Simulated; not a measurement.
in.yaml

```yaml
crystal:
  periodic: [false, false, false]
  atoms:
    - {symbol: Ge, position_ang: [0.000000, -0.020660, 0.000000]}
    - {symbol: H, position_ang: [0.000000, 0.744460, -1.349862]}
    - {symbol: H, position_ang: [0.000000, 0.744460, 1.349862]}
basis:
  gaussian: {orbitals: cc-pVDZ}
magnetization: {spin_polarized: true, initial_magnetization: 2}
correlation: {method: ccsd, electrons: outside_noble_gas}
accuracy: high
output: {forces: true}
```

```sh
$ dft run in.yaml --threads 1 --pin off --events-out ev --progress --plain --max-ram 2393MiB
```

**Question.** Roughly how long does this take on 1 thread of Arm Neoverse V1, shared host, and how much host memory?

**Answer.** 2.1 s wall and 0.11 GiB.

```
723 factors; integrals over basis functions are off by at most 4.4e-9 eV
mean field evaluation 1: about -56501.9192 eV, gradient 6.1e0 eV
mean field evaluation 2: about -56501.9252 eV, gradient 6.1e0 eV
mean field evaluation 4: about -56502.4903 eV, gradient 6.7e-1 eV
mean field evaluation 8: about -56502.5038 eV, gradient 8.9e-3 eV
mean field evaluation 16: about -56502.3907 eV, gradient 2.3e0 eV
mean field -56502.50382475 eV, -2076.4287167871 hartree, gradient 1.2e-8 eV, S^2 2.005147; 0 other end points of the search recorded, 0 dependent functions left out
14 core orbitals not correlated: weight in the atoms' cores, before any rotation towards them, 0.999 or more for the frozen orbitals, at most 0.000 for the correlated occupied ones
reference -56502.50382475 eV, -2076.4287167871 hartree; 4, 2 occupied and 19, 21 virtual orbitals, 723 factors
second order -1.89063714 eV of doubles, -0.00000000 eV of singles
cycle   1  -2.29284098 eV  change   -4.0e-1 eV  update   5.0e-2
cycle   2  -2.45271573 eV  change   -1.6e-1 eV  update   2.0e-2
cycle   3  -2.46049693 eV  change   -7.8e-3 eV  update   5.9e-3
cycle   4  -2.46124855 eV  change   -7.5e-4 eV  update   1.7e-3
cycle   5  -2.46100497 eV  change    2.4e-4 eV  update   5.4e-4
cycle   6  -2.46101434 eV  change   -9.4e-6 eV  update   1.5e-4
cycle   7  -2.46109057 eV  change   -7.6e-5 eV  update   3.5e-5
cycle   8  -2.46107776 eV  change    1.3e-5 eV  update   9.6e-6
cycle   9  -2.46107517 eV  change    2.6e-6 eV  update   3.4e-6
cycle  10  -2.46107630 eV  change   -1.1e-6 eV  update   1.3e-6
cycle  11  -2.46107660 eV  change   -3.0e-7 eV  update   4.4e-7
cycle  12  -2.46107628 eV  change    3.2e-7 eV  update   1.4e-7
cycle  13  -2.46107633 eV  change   -5.7e-8 eV  update   5.4e-8
cycle  14  -2.46107633 eV  change    1.9e-9 eV  update   2.5e-8
cycle  15  -2.46107634 eV  change   -1.1e-8 eV  update   1.4e-8
cycle  16  -2.46107629 eV  change    5.5e-8 eV  update   5.7e-8
cycle  17  -2.46107626 eV  change    2.5e-8 eV  update   2.0e-8
cycle  18  -2.46107625 eV  change    7.8e-9 eV  update   4.9e-9
cycle  19  -2.46107625 eV  change    1.0e-9 eV  update   1.4e-9
cycle  20  -2.46107625 eV  change   1.9e-10 eV  update  4.8e-10
the calculation of the forces begins
Total energy: -56504.96490101 eV, -2076.5191596712 hartree
Atom 0 at     0.000000    -0.020660     0.000000 Å, force    -0.000000     0.005477    -0.000000 eV/Å
Atom 1 at     0.000000     0.744460    -1.349862 Å, force     0.000000    -0.002739     0.116245 eV/Å
Atom 2 at     0.000000     0.744460     1.349862 Å, force     0.000000    -0.002739    -0.116245 eV/Å
Dipole moment:     0.000000    -0.011864     0.000000 e Å
```

Forces (eV/Å):
```
Ge   0.000  0.005  0.000
H    0.000 -0.003  0.116
H    0.000 -0.003 -0.116
```
